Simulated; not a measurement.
in.yaml

```yaml
crystal:
  periodic: [false, false, false]
  atoms:
    - {symbol: Ge, position_ang: [-0.000008, -0.121823, 2.729775]}
    - {symbol: Ge, position_ang: [-0.000015, -0.054440, 0.398639]}
    - {symbol: N, position_ang: [-0.000002, -0.335637, -1.280045]}
    - {symbol: H, position_ang: [0.000025, 0.511900, -1.848369]}
basis:
  gaussian: {orbitals: cc-pVDZ}
total_charge: 1
magnetization: {spin_polarized: true, initial_magnetization: 1}
hamiltonian: {pseudopotentials: {relativity: none}}
correlation: {method: bccd, electrons: outside_noble_gas, diis_vectors: 2}
scf: {lower_state_search: light}
```

```sh
$ dft run in.yaml --threads 1 --pin off --events-out ev --progress --plain --max-ram 2393MiB
```

The program prints:

```
838 factors; integrals over basis functions are off by at most 9.1e-4 eV
mean field evaluation 1: about -114418.9629 eV, gradient 4.9e1 eV
mean field evaluation 2: about -114418.9707 eV, gradient 4.9e1 eV
mean field evaluation 4: about -114430.2981 eV, gradient 1.6e1 eV
mean field evaluation 8: about -114433.3108 eV, gradient 5.9e-1 eV
mean field evaluation 16: about -114434.0425 eV, gradient 6.2e-2 eV
mean field evaluation 32: about -114434.0424 eV, gradient 1.6e-4 eV
mean field evaluation 64: about -114433.3208 eV, gradient 1.9e-5 eV
mean field evaluation 96: about -114434.0414 eV, gradient 1.3e-1 eV
mean field evaluation 128: about -114433.2425 eV, gradient 1.8e0 eV
mean field evaluation 160: about -114428.6269 eV, gradient 7.3e0 eV
...
mean field -114434.04241475 eV, -4205.3734925622 hartree, gradient 2.2e-6 eV, S^2 1.530443; 21 other end points of the search recorded, 0 dependent functions left out
determinant -114434.04241475 eV, -4205.3734925622 hartree, with singles and doubles -114442.27792440 eV, -4205.6761419595 hartree
determinant -114433.89500598 eV, -4205.3680753897 hartree, with singles and doubles -114442.26466771 eV, -4205.6756547852 hartree
determinant -114433.41310467 eV, -4205.3503658434 hartree, with singles and doubles -114441.83782911 eV, -4205.6599687562 hartree
determinant -114433.08749786 eV, -4205.3384000138 hartree, with singles and doubles -114440.82564931 eV, -4205.6227718345 hartree
determinant -114432.27167372 eV, -4205.3084190295 hartree, with singles and doubles -114440.43646054 eV, -4205.6084694108 hartree
determinant -114431.74081673 eV, -4205.2889103949 hartree, with singles and doubles -114440.20981011 eV, -4205.6001401614 hartree
determinant -114431.26323680 eV, -4205.2713596563 hartree, with singles and doubles -114438.60260614 eV, -4205.5410765048 hartree
determinant -114431.03420317 eV, -4205.2629428257 hartree, with singles and doubles -114440.04868052 eV, -4205.5942187581 hartree
determinant -114434.04241475 eV, -4205.3734925622 hartree, with singles and doubles -114442.41206921 eV, -4205.6810716904 hartree
determinant -114433.89500598 eV, -4205.3680753897 hartree, with singles and doubles -114442.39733922 eV, -4205.6805303732 hartree
determinant -114433.41310467 eV, -4205.3503658434 hartree, with singles and doubles -114442.03045763 eV, -4205.6670477236 hartree
29 core orbitals not correlated: weight in the atoms' cores, before any rotation towards them, 0.996 or more for the frozen orbitals, at most 0.005 for the correlated occupied ones
reference -114434.04241475 eV, -4205.3734925622 hartree; 7, 6 occupied and 37, 38 virtual orbitals, 838 factors
second order -6.90071277 eV of doubles, -0.00000000 eV of singles
...
cycle  43  -8.31224104 eV  change    8.2e-7 eV  update   1.3e-5
cycle  44  -8.31224409 eV  change   -3.0e-6 eV  update   1.1e-5
cycle  45  -8.31224466 eV  change   -5.7e-7 eV  update   1.0e-5
cycle  46  -8.31224758 eV  change   -2.9e-6 eV  update   9.2e-6
cycle  47  -8.31225020 eV  change   -2.6e-6 eV  update   8.7e-6
cycle  48  -8.31225625 eV  change   -6.1e-6 eV  update   8.2e-6
cycle  49  -8.31226037 eV  change   -4.1e-6 eV  update   7.4e-6
cycle  50  -8.31226671 eV  change   -6.3e-6 eV  update   6.5e-6
cycle  51  -8.31227284 eV  change   -6.1e-6 eV  update   5.7e-6
cycle  52  -8.31227660 eV  change   -3.8e-6 eV  update   4.9e-6
WARN: the results are in doubt because among natural orbitals full CI differs from the method by -0.220 eV
Total energy: -114442.35469135 eV, -4205.6789630931 hartree
In doubt: among natural orbitals full CI differs from the method by -0.220 eV
```

The singles that turn the determinant into the Brueckner one have T1 = 0.160.

Ran on 1 thread of Arm Neoverse V1, shared host: 1.8 min wall, 0.23 GiB peak host memory.
